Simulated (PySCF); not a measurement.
Lewis adducts of In(Cl)3. All species are isolated molecules in the gas phase. One relaxed conformer stands for each flexible species; it need not be the lowest. Strings in code marks are SMILES.

The S1 excitation (TDA) from two functionals at the same geometries (B3LYP-D3(BJ)/def2-SVP), both in PySCF: PBE-D3(BJ)/def2-TZVP and B3LYP-D3(BJ)/def2-TZVP. B3LYP has the VWN-RPA correlation part, as in Gaussian. Excitations are Tamm–Dancoff values on a coarser integration grid. The basis has no diffuse functions, so Rydberg states are missing or too high.

```csv
species,B3LYP-D3(BJ)/def2-TZVP (eV)
free Lewis acid (`[Cl][In]([Cl])[Cl]`),4.51
adduct with NH3 ([In(Cl)3(NH3)]),5.05
adduct with N(CH3)3 ([In(Cl)3(N(CH3)3)]),5.11
free base N(CH3)3,5.74
free base O(CH3)2 (`COC`),7.13
adduct with pyridine,4.86
free base pyridine (`c1cnccc1`),4.81
adduct with CH3CN ([In(Cl)3(CH3CN)]),5.03
adduct with CH3OH ([In(Cl)3(CH3OH)]),4.93
free base CH3OH,6.93
```

What does PBE-D3(BJ)/def2-TZVP give for each?


- free Lewis acid (`[Cl][In]([Cl])[Cl]`): 4.04
- adduct with NH3 ([In(Cl)3(NH3)]): 4.52
- adduct with N(CH3)3 ([In(Cl)3(N(CH3)3)]): 4.57
- free base N(CH3)3: 5.18
- free base O(CH3)2 (`COC`): 6.46
- adduct with pyridine: 3.65
- free base pyridine (`c1cnccc1`): 4.35
- adduct with CH3CN ([In(Cl)3(CH3CN)]): 4.50
- adduct with CH3OH ([In(Cl)3(CH3OH)]): 4.41
- free base CH3OH: 6.50
Over these rows, drawn at random from the members with no instability flagged (it was tested for open shells, ions and some series alone), PBE minus B3LYP-D3(BJ): mean -0.59 eV, from -1.21 eV to -0.43 eV.
